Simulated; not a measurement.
# H4N2Si: levels of theory, part 2 of 3

Aim: for H4N2Si, compare levels of theory; the runs are relaxing the atoms, batch in weak fields and harmonic vibrations.

Hartree-Fock, Gaussian basis cc-pV(T+d)Z, and further levels as typed in the inputs. The steps go on from the part before.

## Step 3: Batch in weak fields

It takes final geometries of earlier steps.

File input.yaml:

```yaml
hamiltonian:
  xc: hf
batch:
  members: [f0p.yaml, f0m.yaml, f1p.yaml, f1m.yaml, f2p.yaml, f2m.yaml]
output:
  forces: true
scf:
  lower_state_search: "off"
# f0m.yaml, one of 6 members:
crystal:
  periodic: [false, false, false]
  atoms:
    - { symbol: Si, position_ang: [0.00533037, -0.84896915, -0.25018262] }
    - { symbol: "N", position_ang: [0.02004619, -0.54560128, 2.50324662] }
    - { symbol: "N", position_ang: [0.02484805, -0.40782066, 3.56034877] }
    - { symbol: H, position_ang: [1.14227434, -1.78325019, 0.08291496] }
    - { symbol: H, position_ang: [-1.06371403, -1.85373748, 0.10195986] }
    - { symbol: H, position_ang: [-0.05973405, 3.21969392, -1.6261621] }
    - { symbol: H, position_ang: [-0.06238488, 3.92949283, -1.81628047] }
basis:
  gaussian:
    orbitals: "cc-pV(T+d)Z.json"
    point_charges:
      - { charge: 2.500062, position_ang: [60.000952, 0.244258, 0.365121] }
      - { charge: -2.500062, position_ang: [-59.999048, 0.244258, 0.365121] }
```

What it wrote, cut to the lines that bear on the results:

```text
Warning: RAYON_NUM_THREADS=4 ignored (pool sized by the plan → 4); use --threads N
[...]
Functional definition: HF
[...]
Member 2: Total energy: -10888.74420546 eV, -400.1539688946 hartree
Member 2: Atom 0 at     0.005330    -0.848969    -0.250183 Å, force     0.000364     0.013450    -0.003606 eV/Å
Member 2: Atom 1 at     0.020046    -0.545601     2.503247 Å, force    -0.000274     0.001415    -0.000396 eV/Å
[...]
Member 5: Atom 4 at    -1.063714    -1.853737     0.101960 Å, force    -0.000717    -0.002440     0.002195 eV/Å
Member 5: Atom 5 at    -0.059734     3.219694    -1.626162 Å, force     0.000038     0.001100    -0.000227 eV/Å
Member 5: Atom 6 at    -0.062385     3.929493    -1.816280 Å, force    -0.000058    -0.001083     0.000310 eV/Å
Member 5: Dipole moment:     0.002896    -0.053228     0.164257 e Å
Member 5: Checks for a lower state left out: stability, starts, cluster_reference, orbital_swaps, neighbouring_geometries, increment
```

Wall time 8.8 s (4 threads of Intel Xeon Platinum 8259CL at 2.50GHz (Skylake/Cascade Lake), shared host); peak memory 0.77 GiB.

## Step 4: Harmonic vibrations

It takes the final geometry of step 3.

File input.yaml:

```yaml
crystal:
  periodic: [false, false, false]
  atoms:
    - { symbol: Si, position_ang: [0.00533037, -0.84896915, -0.25018262] }
    - { symbol: "N", position_ang: [0.02004619, -0.54560128, 2.50324662] }
    - { symbol: "N", position_ang: [0.02484805, -0.40782066, 3.56034877] }
    - { symbol: H, position_ang: [1.14227434, -1.78325019, 0.08291496] }
    - { symbol: H, position_ang: [-1.06371403, -1.85373748, 0.10195986] }
    - { symbol: H, position_ang: [-0.05973405, 3.21969392, -1.6261621] }
    - { symbol: H, position_ang: [-0.06238488, 3.92949283, -1.81628047] }
basis:
  gaussian: { orbitals: "cc-pV(T+d)Z.json" }
hamiltonian:
  xc: hf
phonons: {}
```

Command:

```bash
$ dft run input.yaml --threads 4 --pin off --max-ram 8192MiB --backend cpu --events-out ev --progress --plain --runs-dir out
```

What it wrote, cut to the lines that bear on the results:

```text
Warning: RAYON_NUM_THREADS=4 ignored (pool sized by the plan → 4); use --threads N
[...]
Functional definition: HF
[...]
1081 factors; their error is unknown
[...]
mean field -10888.74516233 eV, -400.1540040590 hartree, gradient 9.9e-6 eV, S^2 0.000000; 0 other end points of the search recorded, 0 dependent functions left out
[...]
reference -10888.74516233 eV, -400.1540040590 hartree; 16, 16 occupied and 139, 139 virtual orbitals, 1081 factors
[...]
reference -10888.74513989 eV, -400.1540032344 hartree; 16, 16 occupied and 139, 139 virtual orbitals, 1081 factors
[...]
1081 factors; their error is unknown
mean field -10888.74515642 eV, -400.1540038419 hartree, gradient 2.2e-6 eV, S^2 0.000000; 0 other end points of the search recorded, 0 dependent functions left out
[...]
reference -10888.74515642 eV, -400.1540038419 hartree; 16, 16 occupied and 139, 139 virtual orbitals, 1081 factors
[...]
1081 factors; their error is unknown
```

## Step 5: The log goes on: hf-vib

Output, continued, cut to the lines that bear on the results:

```text
mean field -10888.74515817 eV, -400.1540039062 hartree, gradient 2.4e-6 eV, S^2 0.000000; 0 other end points of the search recorded, 0 dependent functions left out
[...]
reference -10888.74515817 eV, -400.1540039062 hartree; 16, 16 occupied and 139, 139 virtual orbitals, 1081 factors
[...]
1081 factors; their error is unknown
[...]
mean field -10888.74513208 eV, -400.1540029474 hartree, gradient 2.2e-6 eV, S^2 0.000000; 0 other end points of the search recorded, 0 dependent functions left out
[...]
WARN: phonons: 3 modes above zero are rigid motions of the cell's bodies and no vibrations: the zero-point energy, free energy, entropy and heat capacity leave them out. With what each would have added to F at 1000 K, by the weight of its row in the mesh: 1.01 cm⁻¹ (-0.563 eV; rigid [...]
Atom 3 at     1.142274    -1.783250     0.082915 Å, force    -0.000239    -0.000005    -0.000344 eV/Å
Atom 4 at    -1.063714    -1.853737     0.101960 Å, force    -0.000060    -0.000114     0.000041 eV/Å
Atom 5 at    -0.059734     3.219694    -1.626162 Å, force     0.000042     0.000821    -0.000219 eV/Å
Atom 6 at    -0.062385     3.929493    -1.816280 Å, force    -0.000060    -0.000877     0.000237 eV/Å
Dipole moment:     0.002912    -0.053564     0.174805 e Å
Vibrations: 8.08 23.32 41.85 61.36 107.19 111.61 150.17 154.12 414.17 497.85 1095.94 2140.95 2152.46 2741.38 4580.40 cm⁻¹, zero-point energy 0.885299 eV
```

Wall time 35 s (4 threads of Intel Xeon Platinum 8259CL at 2.50GHz (Skylake/Cascade Lake), shared host); peak memory 0.3 GiB.

Harmonic frequencies from the force constants, with rigid motions projected out (i: imaginary):

```
mode  cm⁻¹  IR (km/mol)
   1     8          0.0
   2    23          0.7
   3    42          0.1
   4    61          3.4
   5   107          0.2
   6   112          0.4
   7   150          0.0
   8   154          0.0
   9   414          0.0
  10   498         10.6
  11  1096        114.4
  12  2141        337.8
  13  2153        260.2
  14  2742          1.2
  15  4581          2.3
```

## Step 6: Relaxing the atoms: LDA, Gaussian basis cc-pV(T+d)Z

File input.yaml:

```yaml
relax:
  f_tol: 0.001
  max_steps: 200
crystal:
  periodic: [false, false, false]
  atoms:
    - { symbol: Si, position_ang: [0.016243, -0.006118, -0.005282] }
    - { symbol: "N", position_ang: [-0.01073, 0.008654, 1.726985] }
    - { symbol: "N", position_ang: [0.017448, 0.092388, 2.86319] }
    - { symbol: H, position_ang: [1.047506, -0.885379, -0.420601] }
    - { symbol: H, position_ang: [-1.053224, -0.903841, -0.388662] }
    - { symbol: H, position_ang: [0.369001, 1.698276, -0.608779] }
    - { symbol: H, position_ang: [-0.379578, 1.705828, -0.611006] }
basis:
  gaussian: { orbitals: "cc-pV(T+d)Z.json" }
hamiltonian:
  xc: lda
```

Command:

```bash
$ dft run input.yaml --threads 4 --pin off --max-ram 8192MiB --backend cpu --events-out ev --progress --plain --runs-dir out
```

What it wrote, cut to the lines that bear on the results:

```text
Warning: RAYON_NUM_THREADS=4 ignored (pool sized by the plan → 4); use --threads N
[...]
Functional definition: SPW92
[...]
888 factors; their error is unknown
[...]
mean field -10862.69809990 eV, -399.1967921701 hartree, gradient 3.6e-5 eV, S^2 0.000000; 1 other end points of the search recorded, 0 dependent functions left out
[...]
reference -10862.69813015 eV, -399.1967932818 hartree; 16, 16 occupied and 139, 139 virtual orbitals, 888 factors
[...]
Atom 2 at     0.072740    -1.477026     2.814534 Å, force     0.000009     0.000212    -0.000418 eV/Å
Atom 3 at     1.079656    -0.182941    -0.093860 Å, force    -0.000054    -0.000012     0.000046 eV/Å
Atom 4 at    -1.187049    -0.018433     0.088109 Å, force     0.000100    -0.000039     0.000084 eV/Å
Atom 5 at     0.010818     2.070209    -1.163346 Å, force    -0.000018    -0.000000    -0.000173 eV/Å
Atom 6 at    -0.072558     1.531234    -1.715111 Å, force     0.000010     0.000112    -0.000005 eV/Å
Dipole moment:    -0.005976    -0.032446    -0.045034 e Å
```

Run time: 37 s. Hardware: 4 threads of Intel Xeon Platinum 8259CL at 2.50GHz (Skylake/Cascade Lake), shared host; peak memory 0.26 GiB.

Relaxation path:

```
step  E - E(step 1) (eV)  largest force component (eV/Å)
   1              0.0000                          2.3544
   2             -1.3542                          1.3185
   3             -1.9421                          1.8109
   4             -2.2145                          1.7849
   5             -2.4129                          1.2611
   6             -2.5620                          0.6422
   7             -2.6534                          0.3435
   8             -2.6936                          0.3843
   9             -2.7138                          0.3120
  10             -2.7193                          0.0962
  11             -2.6506                          1.4180
  12             -2.7284                          0.1318
  13             -2.7362                          0.1260
  14             -2.7439                          0.0818
  15             -2.7424                          0.2650
  16             -2.7442                          0.0324
  17             -2.7445                          0.0087
  18             -2.7447                          0.0270
  19             -2.7449                          0.0567
  20             -2.7452                          0.2632
  21             -2.7458                          0.1426
  22             -2.7387                          0.3636
  23             -2.7418                          0.4910
  24             -2.7468                          0.0305
  25             -2.7478                          0.1150
  26             -2.7486                          0.3135
  27             -2.7504                          0.2911
  28             -2.7532                          1.0631
  29             -2.7598                          0.8403
  30             -2.7742                          0.1576
  31             -2.7761                          0.7665
  32             -2.7931                          0.4601
  33             -2.8000                          0.4234
  34             -2.8080                          0.3582
  35             -2.8110                          0.1661
  36             -2.8142                          0.0746
  37             -2.8141                          0.1047
  38             -2.8145                          0.0331
  39             -2.8146                          0.0184
  40             -2.8146                          0.0063
  41             -2.8146                          0.0022
  42             -2.8146                          0.0021
  43             -2.8146                          0.0025
  44             -2.8146                          0.0005
```

Step 1 is the start. Steps 11, 15, 22, 23, 37, 43 were tried and not accepted.

Before: Bond lengths: Si1–N2 1.733 Å, N2–N3 1.140 Å, Si1–H4 1.417 Å, Si1–H5 1.448 Å. Angles: Si1–N2–N3 175.6°, N2–Si1–H4 108.0°, N2–Si1–H5 105.0°, H4–Si1–H5 94.3°.

After: Bond lengths: Si1–N2 1.863 Å, N2–N3 1.114 Å, Si1–H4 1.517 Å, Si1–H5 1.517 Å. Angles: Si1–N2–N3 167.3°, N2–Si1–H4 87.4°, N2–Si1–H5 87.4°, H4–Si1–H5 97.4°.

## Step 7: Batch in weak fields

It takes final geometries of earlier steps.

File input.yaml:

```yaml
hamiltonian:
  xc: lda
batch:
  members: [f0p.yaml, f0m.yaml, f1p.yaml, f1m.yaml, f2p.yaml, f2m.yaml]
output:
  forces: true
scf:
  lower_state_search: "off"
# f0m.yaml, one of 6 members:
crystal:
  periodic: [false, false, false]
  atoms:
    - { symbol: Si, position_ang: [0.05387363, 0.59876838, 0.70470105] }
    - { symbol: "N", position_ang: [0.04918577, -0.81200325, 1.92081738] }
    - { symbol: "N", position_ang: [0.07274005, -1.47702579, 2.81453414] }
    - { symbol: H, position_ang: [1.07965559, -0.18294114, -0.09385974] }
    - { symbol: H, position_ang: [-1.18704851, -0.01843314, 0.0881091] }
    - { symbol: H, position_ang: [0.01081781, 2.07020871, -1.16334556] }
    - { symbol: H, position_ang: [-0.07255834, 1.53123424, -1.71511137] }
basis:
  gaussian:
    orbitals: "cc-pV(T+d)Z.json"
    point_charges:
      - { charge: 2.500062, position_ang: [60.000952, 0.244258, 0.365121] }
      - { charge: -2.500062, position_ang: [-59.999048, 0.244258, 0.365121] }
```

What it wrote, cut to the lines that bear on the results:

```text
Warning: RAYON_NUM_THREADS=4 ignored (pool sized by the plan → 4); use --threads N
[...]
Functional definition: SPW92
[...]
Member 0: Total energy: -10865.51271588 eV, -399.3002273995 hartree
Member 0: Atom 0 at     0.053874     0.598768     0.704701 Å, force     0.007447     0.000075    -0.000161 eV/Å
Member 0: Atom 1 at     0.049186    -0.812003     1.920817 Å, force    -0.001306    -0.000356     0.000490 eV/Å
[...]
Member 5: Atom 4 at    -1.187049    -0.018433     0.088109 Å, force     0.000751     0.001408     0.004086 eV/Å
Member 5: Atom 5 at     0.010818     2.070209    -1.163346 Å, force    -0.000067    -0.000020    -0.000648 eV/Å
Member 5: Atom 6 at    -0.072558     1.531234    -1.715111 Å, force     0.000193     0.000344     0.001947 eV/Å
Member 5: Dipole moment:    -0.006105    -0.027926    -0.059558 e Å
Member 5: Checks for a lower state left out: stability, starts, cluster_reference, orbital_swaps, neighbouring_geometries, increment
```

Wall time 4 s (4 threads of Intel Xeon Platinum 8259CL at 2.50GHz (Skylake/Cascade Lake), shared host); peak memory 0.4 GiB.

## Step 8: Harmonic vibrations

It takes the final geometry of step 7.

File input.yaml:

```yaml
crystal:
  periodic: [false, false, false]
  atoms:
    - { symbol: Si, position_ang: [0.05387363, 0.59876838, 0.70470105] }
    - { symbol: "N", position_ang: [0.04918577, -0.81200325, 1.92081738] }
    - { symbol: "N", position_ang: [0.07274005, -1.47702579, 2.81453414] }
    - { symbol: H, position_ang: [1.07965559, -0.18294114, -0.09385974] }
    - { symbol: H, position_ang: [-1.18704851, -0.01843314, 0.0881091] }
    - { symbol: H, position_ang: [0.01081781, 2.07020871, -1.16334556] }
    - { symbol: H, position_ang: [-0.07255834, 1.53123424, -1.71511137] }
basis:
  gaussian: { orbitals: "cc-pV(T+d)Z.json" }
hamiltonian:
  xc: lda
phonons: {}
```

Command:

```bash
$ dft run input.yaml --threads 4 --pin off --max-ram 8192MiB --backend cpu --events-out ev --progress --plain --runs-dir out
```

What it wrote, cut to the lines that bear on the results:

```text
Warning: RAYON_NUM_THREADS=4 ignored (pool sized by the plan → 4); use --threads N
[...]
Functional definition: SPW92
[...]
888 factors; their error is unknown
[...]
mean field -10865.51271532 eV, -399.3002273790 hartree, gradient 2.2e-5 eV, S^2 0.000000; 0 other end points of the search recorded, 0 dependent functions left out
[...]
reference -10865.51274636 eV, -399.3002285195 hartree; 16, 16 occupied and 139, 139 virtual orbitals, 888 factors
[...]
888 factors; their error is unknown
mean field -10865.51269088 eV, -399.3002264808 hartree, gradient 1.3e-6 eV, S^2 0.000000; 0 other end points of the search recorded, 0 dependent functions left out
[...]
reference -10865.51272192 eV, -399.3002276214 hartree; 16, 16 occupied and 139, 139 virtual orbitals, 888 factors
[...]
888 factors; their error is unknown
mean field -10865.51270051 eV, -399.3002268346 hartree, gradient 9.3e-7 eV, S^2 0.000000; 0 other end points of the search recorded, 0 dependent functions left out
[...]
```

## Step 9: The output, continued: lda-vib

Output, continued, cut to the lines that bear on the results:

```text
reference -10865.51273154 eV, -399.3002279752 hartree; 16, 16 occupied and 139, 139 virtual orbitals, 888 factors
[...]
888 factors; their error is unknown
mean field -10865.51270071 eV, -399.3002268420 hartree, gradient 2.6e-6 eV, S^2 0.000000; 0 other end points of the search recorded, 0 dependent functions left out
[...]
reference -10865.51273174 eV, -399.3002279825 hartree; 16, 16 occupied and 139, 139 virtual orbitals, 888 factors
[...]
Atom 4 at    -1.187049    -0.018433     0.088109 Å, force     0.000131    -0.000091     0.000111 eV/Å
Atom 5 at     0.010818     2.070209    -1.163346 Å, force    -0.000025     0.000067    -0.000167 eV/Å
Atom 6 at    -0.072558     1.531234    -1.715111 Å, force    -0.000007     0.000143     0.000003 eV/Å
Dipole moment:    -0.005972    -0.032454    -0.045040 e Å
Vibrations: 127.83 157.60 222.08 262.41 329.34 332.95 412.38 452.34 704.00 760.82 879.02 2040.29 2054.08 2200.55 4026.51 cm⁻¹, zero-point energy 0.927538 eV
```

Wall time 26 s (4 threads of Intel Xeon Platinum 8259CL at 2.50GHz (Skylake/Cascade Lake), shared host); peak memory 0.17 GiB.

Harmonic frequencies from the force constants, with rigid motions projected out (i: imaginary):

```
mode  cm⁻¹  IR (km/mol)
   1   128          0.7
   2   158          0.0
   3   222          0.1
   4   262          4.0
   5   329          0.3
   6   333          1.5
   7   413          0.7
   8   452          5.9
   9   704         21.5
  10   761         10.0
  11   879         68.3
  12  2041         56.7
  13  2054        105.4
  14  2201        311.9
  15  4027          6.7
```

(Continued in part 3 of 3.)
